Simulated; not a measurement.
in.yaml

```yaml
crystal:
  periodic: [false, false, false]
  atoms:
    - {symbol: Al, position_ang: [0.000000, -0.731650, 2.134388]}
    - {symbol: Ga, position_ang: [0.000000, 0.600560, 0.041906]}
    - {symbol: Cl, position_ang: [0.000000, -0.685503, -1.702572]}
    - {symbol: H, position_ang: [0.000000, 2.154230, -0.148441]}
basis:
  gaussian: {orbitals: cc-pVDZ}
magnetization: {spin_polarized: true, initial_magnetization: 4}
hamiltonian: {xc: hf}
accuracy: high
output: {orbitals: {seedname: orbitals}}
```

```sh
$ dft run in.yaml --threads 1 --pin off --events-out ev --progress --plain --max-ram 2393MiB
```

The program prints:

```
1460 factors; integrals over basis functions are off by at most 4.5e-9 eV
mean field evaluation 1: about -71429.9439 eV, gradient 8.8e0 eV
mean field evaluation 2: about -71429.9555 eV, gradient 8.8e0 eV
mean field evaluation 4: about -71431.5979 eV, gradient 2.7e0 eV
mean field evaluation 8: about -71431.7118 eV, gradient 2.0e0 eV
mean field evaluation 16: about -71433.2201 eV, gradient 4.6e-6 eV
mean field evaluation 32: about -71430.9825 eV, gradient 1.1e0 eV
mean field -71433.22011503 eV, -2625.1224200518 hartree, gradient 1.1e-8 eV, S^2 6.008139; 0 other end points of the search recorded, 0 dependent functions left out
reference -71433.22011503 eV, -2625.1224200518 hartree; 33, 29 occupied and 35, 39 virtual orbitals, 1460 factors
Total energy: -71433.22011503 eV, -2625.1224200518 hartree
```

Ran on 1 thread of Arm Neoverse V2, shared host: 4.1 s wall, 0.24 GiB peak host memory.
